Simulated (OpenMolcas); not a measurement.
# doublet HS, step by step

Wanted: a single-point energy (ROHF/pcseg-0), then the energy (FCI/pcseg-0) of doublet HS. 

The calculation is run with OpenMolcas 26.06.

1 further run of the same task is left out (set aside as unsound or not needed).

**1. The structure to begin with**

The species is HS (2 atoms), meant as a doublet with charge 0. SMILES of the parent species: `[SH-]`. The coordinates come from a PBE0-D4/def2-TZVPD relaxation. That shape belongs to the parent species and isn't relaxed for this state.

Bond lengths: S1–H2 1.346 Å.

**2. A single-point energy at ROHF/pcseg-0 (run 1)**

Input file step1.input:

```
* HS Hartree-Fock
>>> EXPORT MOLCAS_PRINT=2
&GATEWAY
BASLIB=$CurrDir
BASISSET
S.pcseg-0....
S1 0.574700 -0.187900 0.295500 angstrom
End of Basis
BASISSET
H.pcseg-0....
H2 -0.574700 0.187900 -0.295500 angstrom
End of Basis
&SEWARD
&SCF
UHF
SPIN=2
PRORBITALS=1 1
&RASSCF
FILEORB=$Project.UnaOrb
SPIN=2
NACTEL=1 0 0
INACTIVE=8
RAS2=1
OUTORBITALS=Canonical
ORBLISTING=Nothing
```

The basis set pcseg-0 is read from a file made from the Basis Set Exchange's data (not shown).

The run is started by

```console
export MOLCAS_MEM=1860
pymolcas step1.input > step1.log
```

What it wrote:

```text
--- Start Module: gateway ---

                                              &GATEWAY

                       available to each process: 1.9 GB of memory, 1 thread

 Basis Set     1 Label: S.PCSEG-0....
 Basis set is read from library:.
 basistype.tbl is not found

 Basis Set     2 Label: H.PCSEG-0....
 Basis set is read from library:.
 basistype.tbl is not found

++    Symmetry information:
      ---------------------

                    Character Table for C1

                             E
                    a        1  x, y, xy, Rz, z, xz, Ry, yz, Rx, I
--

++    Basis set information:
      ----------------------

      Basis set label: S.PCSEG-0.........

      Electronic valence basis set:
      ------------------
      Associated Effective Charge  16.000000 au
      Associated Actual Charge     16.000000 au
      Nuclear Model: Point charge

      Shell  nPrim  nBasis  Cartesian Spherical Contaminant
         s       9       4        X
         p       6       3        X

      Basis set label: H.PCSEG-0.........

      Electronic valence basis set:
      ------------------
      Associated Effective Charge   1.000000 au
      Associated Actual Charge      1.000000 au
      Nuclear Model: Point charge

      Shell  nPrim  nBasis  Cartesian Spherical Contaminant
         s       3       2        X
--

++    Molecular structure info:
      -------------------------

                    ************************************************
                    **** Cartesian Coordinates / bohr, angstrom ****
                    ************************************************

     Center  Label                x              y              z                     x              y              z
        1      S1               1.086026      -0.355080       0.558414              0.574700      -0.187900       0.295500
        2      H2              -1.086026       0.355080      -0.558414             -0.574700       0.187900      -0.295500
--

            Nuclear Potential Energy              6.29052254 au

--- Stop Module: gateway /rc=_RC_ALL_IS_WELL_ ---

--- Start Module: seward ---

                                              &SEWARD

                       available to each process: 1.9 GB of memory, 1 thread

               SEWARD will generate:
                  Multipole Moment integrals up to order  2
                  Kinetic Energy integrals
                  Nuclear Attraction integrals (point charge)
                  One-Electron Hamiltonian integrals
                  Velocity integrals
                  Orbital angular momentum around (  1.0197  -0.3334   0.5243 )
                  Velocity quadrupole around (  1.0197  -0.3334   0.5243 )
                  Two-Electron Repulsion integrals

                   Integrals are discarded if absolute value <: 1.00E-14
                   Integral cutoff threshold is set to       <: 1.00E-16

            Nuclear Potential Energy              6.29052254 au

      Basis set specifications :
      Symmetry species         a
      Basis functions           15

--- Stop Module: seward /rc=_RC_ALL_IS_WELL_ ---

--- Start Module: scf ---

                                                &SCF

                       available to each process: 1.9 GB of memory, 1 thread

++    Input section:
      --------------

      Header of the integral files:

      Cartesian coordinates in angstrom:
      -----------------------------------------------------
      No.  Label        X            Y            Z
      -----------------------------------------------------
       1   S1         0.57470000  -0.18790000   0.29550000
       2   H2        -0.57470000   0.18790000  -0.29550000
      -----------------------------------------------------
      Nuclear repulsion energy =    6.29052254
--

++    Orbital specifications:
      -----------------------

      Symmetry species               1
                                     a
      Frozen orbitals                0
      Occupied orbitals alpha        9
      Occupied orbitals beta         8
      Secondary orbitals alpha       6
      Secondary orbitals beta        7
      Deleted orbitals               0
      Total number of orbitals      15
      Number of basis functions     15
--

      Molecular charge                           0.000

++    Optimization specifications:
      ----------------------------

      SCF Algorithm: Conventional USCF
      D(i)-D(i-1) density differences are used
      Number of density matrices in core                 5
      Maximum number of NDDO SCF iterations            400
      Maximum number of HF SCF iterations              400
      Threshold for SCF energy change             1.00E-09
      Threshold for density matrix                1.00E-04
      Threshold for Fock matrix                   1.50E-04
      Threshold for linear dependence             1.00E-09
      Threshold at which DIIS is turned on        1.50E-01
      Maximum depth in the DIIS procedure                5
      Maximum depth in the BFGS Hessian update          30
      Threshold at which QNR/C2DIIS is turned on  7.50E-02
      Threshold for Norm(delta) (QNR/C2DIIS)      1.00E-03
      All orbitals punched on: UHFORB
--

      Input vectors read from INPORB
      Orbital file label: *Guess orbitals

++ Convergence information
                               UHF SCF        iterations: Energy and convergence statistics

Iter     Tot. SCF        One-elec.       Two-elec.     Energy      Max Dij or  Max Fij      DNorm      TNorm      AccCon     Time
         Energy          Energy          Energy        Change      Delta Norm                                                in Sec.
   1  -397.546827483  -561.668002472   157.830652448   0.00E+00    1.33E-01*   6.30E-02*    6.55E+00   7.05E+01   None         0.
   2  -397.571326501  -561.962409818   158.100560776  -2.45E-02*   3.05E-02*   1.77E-02*    6.18E-01   7.06E+01   EDIIS        0.
   3  -397.572637898  -561.946295143   158.083134703  -1.31E-03*   8.56E-03*   7.39E-03*    1.54E-01   7.06E+01   c2DIIS       0.
   4  -397.572798703  -561.957071109   158.093749864  -1.61E-04*   5.48E-03*   1.35E-03*    1.92E-02   7.06E+01   QNRc2DIIS    0.
   5  -397.572810026  -561.952652804   158.089320236  -1.13E-05*   1.32E-02*   9.37E-04*    8.91E-03   7.06E+01   QNRc2DIIS    0.
   6  -397.572821311  -561.954654762   158.091310909  -1.13E-05*   8.08E-04    2.44E-04*    2.15E-02   7.06E+01   QNRc2DIIS    0.
   7  -397.572821472  -561.953392294   158.090048280  -1.61E-07*   5.57E-04    9.44E-05     1.76E-03   7.06E+01   QNRc2DIIS    0.
   8  -397.572821513  -561.953590499   158.090246444  -4.10E-08*   4.25E-05    9.33E-06     1.26E-03   7.06E+01   QNRc2DIIS    0.
   9  -397.572821513  -561.953586827   158.090242772  -3.86E-10    5.97E-06    1.31E-06     1.08E-04   7.06E+01   QNRc2DIIS    0.

       Convergence after   9 Iterations
--

 *****************************************************************************************************************************
 *                                             SCF/KS-DFT Program, Final results                                             *
 *                                                       Final Results                                                       *
 *****************************************************************************************************************************

::    Total SCF energy                               -397.5728215130
      One-electron energy                            -561.9535868275
      Two-electron energy                             158.0902427724
      Nuclear repulsion energy                          6.2905225421
      Kinetic energy (interpolated)                   398.1446190938
      Virial theorem                                    0.9985638445
      Total spin, S(S+1)                                0.7525653444
      Total spin, S                                     0.5012818506
      Max non-diagonal density matrix element           0.0000032944
      Max non-diagonal Fock matrix element              0.0000004889

      All orbitals with orbital energies smaller than  E(LUMO)+0.5 are printed

++    Molecular orbitals:
      -------------------

      Title: UHF orbitals (alpha)

      Molecular orbitals for symmetry species 1: a

          Orbital            1         2         3         4         5         6         7         8         9        10
          Energy          -91.9220   -8.8659   -6.6950   -6.6783   -6.6737   -0.9840   -0.5385   -0.4625   -0.4082    0.1671
          Occ. No.          1.0000    1.0000    1.0000    1.0000    1.0000    1.0000    1.0000    1.0000    1.0000    0.0000

          Orbital           11
          Energy            0.5830
          Occ. No.          0.0000

--

      All orbitals with orbital energies smaller than  E(LUMO)+0.5 are printed

++    Molecular orbitals:
      -------------------

      Title: UHF orbitals (beta)

      Molecular orbitals for symmetry species 1: a

          Orbital            1         2         3         4         5         6         7         8         9        10
          Energy          -91.9121   -8.8560   -6.6719   -6.6685   -6.6536   -0.8919   -0.5129   -0.3779    0.0110    0.1790
          Occ. No.          1.0000    1.0000    1.0000    1.0000    1.0000    1.0000    1.0000    1.0000    0.0000    0.0000

--

++    Molecular charges:
      ------------------

      Mulliken charges per centre and basis function type
      ---------------------------------------------------

                            S1                      H2
                     alpha        beta       alpha        beta
      1s           2.9900      2.9654      0.3999      0.4719
      2px          1.7157      1.4902      0.0000      0.0000
      2pz          1.9248      1.1120      0.0000      0.0000
      2py          1.9696      1.9605      0.0000      0.0000
      Total        8.6001      7.5281      0.3999      0.4719
      Total             16.1282                  0.8718

      Charge           -0.1282                  0.1282

      Total electronic charge=   17.000000

      Total            charge=   -0.000000
--

++    Molecular orbitals:
      -------------------

      Title: Natural orbitals

      Molecular orbitals for symmetry species 1: a

          Orbital            1         2         3         4         5         6         7         8         9        10
          Energy          -91.9169   -8.8586   -6.6747   -6.6687   -6.6743   -0.6529   -0.3955   -0.8129   -0.2211    0.3104
          Occ. No.          2.0000    2.0000    2.0000    2.0000    2.0000    2.0000    2.0000    1.9988    1.0000    0.0012

          Orbital           11        12        13        14        15
          Energy            1.0564    0.9742    1.0478    0.5742    0.8140
          Occ. No.          0.0000    0.0000    0.0000    0.0000    0.0000

--

++    Molecular properties:
      ---------------------

      Charge (e):
                      =   -0.0000
      Dipole Moment (debye):
      Origin of the operator (angstrom)=    0.5396   -0.1764    0.2774
                   X= -1.3285E+00               Y=  4.3435E-01               Z= -6.8307E-01           Total=  1.5557E+00
      Quadrupole Moment (debye*angstrom):
      Origin of the operator (angstrom)=    0.5396   -0.1764    0.2774
                  XX= -1.2791E+01              XY= -8.0290E-01              XZ=  7.0529E-02              YY= -1.5247E+01
                  YZ= -1.9017E-01              ZZ= -1.2751E+01
      In traceless form (debye*angstrom)
                  XX=  1.2077E+00              XY= -1.2044E+00              XZ=  1.0579E-01              YY= -2.4763E+00
                  YZ= -2.8525E-01              ZZ=  1.2687E+00
--

--- Stop Module: scf /rc=_RC_ALL_IS_WELL_ ---

--- Start Module: rasscf ---

                                              &RASSCF

                       available to each process: 1.9 GB of memory, 1 thread

      Header of the ONEINT file:
      --------------------------

      OrdInt status: non-squared

      Cartesian coordinates in angstrom:
      -----------------------------------------------------
      No.  Label        X            Y            Z
      -----------------------------------------------------
       1   S1         0.57470000  -0.18790000   0.29550000
       2   H2        -0.57470000   0.18790000  -0.29550000
      -----------------------------------------------------
      Nuclear repulsion energy =    6.29052254

++    Wave function specifications:
      -----------------------------

      Number of closed shell electrons          16
      Number of electrons in active shells       1
      Max number of holes in RAS1 space          0
      Max nr of electrons in RAS3 space          0
      Number of inactive orbitals                8
      Number of active orbitals                  1
      Number of secondary orbitals               6
      Spin quantum number                      0.5
      State symmetry                             1
--

++    Orbital specifications:
      -----------------------

      Symmetry species                           1
                                                 a
      Frozen orbitals                            0
      Inactive orbitals                          8
      Active orbitals                            1
      RAS1 orbitals                              0
      RAS2 orbitals                              1
      RAS3 orbitals                              0
      Secondary orbitals                         6
      Deleted orbitals                           0
      Number of basis functions                 15
--

++    CI expansion specifications:
      ----------------------------

      Number of CSFs                             1
      Number of determinants                     1
      Number of root(s) required                 1
      Root chosen for geometry opt.              1
      CI root used                               1

      highest root included in the CI            1
      max. size of the explicit Hamiltonian      1
--

++    Optimization specifications:
      ----------------------------

      RASSCF algorithm: Conventional
      Maximum number of macro iterations       200
      Maximum number of SX iterations          100
      Threshold for RASSCF energy            1.000E-08
      Threshold for max MO rotation          1.000E-01
      Threshold for max BLB element          1.000E-04
      Level shift parameter                  5.000E-01
      Make Quasi-Newton update
--

      The MO-coefficients are taken from the file:
      step1.UnaOrb
      Title:UHF natural orbitals

      Total molecular charge    0.00

      ************************************************************************************************************************
      *                                            Wave function control section                                             *
      ************************************************************************************************************************

                                         RASSCF iterations: Energy and convergence statistics
                                         ----------------------------------------------------

          iter iter root      energy       change     param      element    value   shift minimum  type update hh:mm:ss
 Nr of preliminary CI iterations:   1
        1   1    6    1  -397.57216160    0.00E+00   5.12E-04    6  10 1  1.30E-03*  0.33   0.00    SX    NO    0:00:00
        2   1    6    1  -397.57216327   -1.67E-06*  2.10E-04    6  10 1  5.27E-04*  0.33   0.00    SX    NO    0:00:00
        3   1    6    1  -397.57216355   -2.77E-07*  9.29E-05    6  10 1  2.27E-04*  0.33   0.00    SX    NO    0:00:00
        4   1    5    1  -397.57216360   -5.16E-08* -4.19E-05    6  10 1  9.99E-05   0.33   0.00    SX    NO    0:00:00
        5   1    5    1  -397.57216361   -1.03E-08*  3.58E-05    6  10 1  4.48E-05   0.33   1.83    QN   YES    0:00:00
        6   1    4    1  -397.57216361   -2.78E-09   1.60E-06    8  10 1  4.07E-06   0.33   1.01    QN   YES    0:00:00
      Convergence after  6 iterations
        7   1    4    1  -397.57216361   -2.56E-11   1.60E-06    8  10 1  1.99E-06   0.33   1.01    QN   YES    0:00:00

      ************************************************************************************************************************
                                                      Wave function printout:
                       occupation of active orbitals, and spin coupling of open shells (u,d: Spin up or down)
      ************************************************************************************************************************

      Note: transformation to natural orbitals
      has been made, which may change the order of the CSFs.

      printout of CI-coefficients larger than  0.05 for root  1
      energy=    -397.572164
      conf/sym  1     Coeff  Weight
             1  u   1.00000 1.00000

      Natural orbitals and occupation numbers for root  1
      sym 1:   1.000000

      ************************************************************************************************************************
      *                                                    Final results                                                     *
      ************************************************************************************************************************

++    Final optimization conditions:
      ------------------------------

      Average CI energy                            -397.57216361
      RASSCF energy for state  1                   -397.57216361
      Super-CI energy                                -0.00000000
      RASSCF energy change                           -0.00000000
      Max change in MO coefficients              -3.165E-06
      Max non-diagonal density matrix element     1.604E-06
      Maximum BLB matrix element                  1.994E-06
      (orbital pair   8,  10 in symmetry   1)
      Norm of electronic gradient            2.888E-06
--

      Final state energy(ies):
      ------------------------

::    RASSCF root number  1 Total energy:   -397.57216361
      Von Neumann Entropy (Root   1) =  0.50000

      Mulliken population analysis for root number:  1
      -----------------------------------------------

++    Molecular charges:
      ------------------

      Mulliken charges per centre
      ---------------------------

                S1      H2
      Total   16.1290  0.8710

      N-E     -0.1290  0.1290

      Total electronic charge=   17.000000

      Total            charge=   -0.000000
--

      Expectation values of various properties for root number:  1
      -----------------------------------------------------------

++    Molecular properties:
      ---------------------

      Charge (e):
                      =   -0.0000
      Dipole Moment (debye):
      Origin of the operator (angstrom)=    0.5396   -0.1764    0.2774
                   X= -1.3236E+00               Y=  4.3274E-01               Z= -6.8055E-01           Total=  1.5499E+00
      Quadrupole Moment (debye*angstrom):
      Origin of the operator (angstrom)=    0.5396   -0.1764    0.2774
                  XX= -1.2788E+01              XY= -8.0437E-01              XZ=  7.4305E-02              YY= -1.5248E+01
                  YZ= -1.9120E-01              ZZ= -1.2753E+01
      In traceless form (debye*angstrom)
                  XX=  1.2123E+00              XY= -1.2065E+00              XZ=  1.1146E-01              YY= -2.4772E+00
                  YZ= -2.8679E-01              ZZ=  1.2649E+00
--

      Mulliken spin population analysis for root number:  1
      ---------------------------------------------------

++    Molecular charges:
      ------------------

      Mulliken spin population per centre
      ---------------------------

                S1      H2
      Total    1.0000  0.0000

      Total electronic spin=    1.000000
--

      Canonical orbitals are written to the RASORB file
      Natural orbitals for root   1 are written to the RASORB.1 file
      Spin density orbitals for root   1 are written to the SPDORB.1 file

--- Stop Module: rasscf /rc=_RC_ALL_IS_WELL_ ---

.##################.
.# Happy landing! #.
.##################.

    Timing: Wall=1.95 User=1.59 System=0.35
```

It took 2.2 s on 1 thread of Arm Neoverse V1, shared host; peak memory 0.37 GiB.

[end of part 1 of 2]
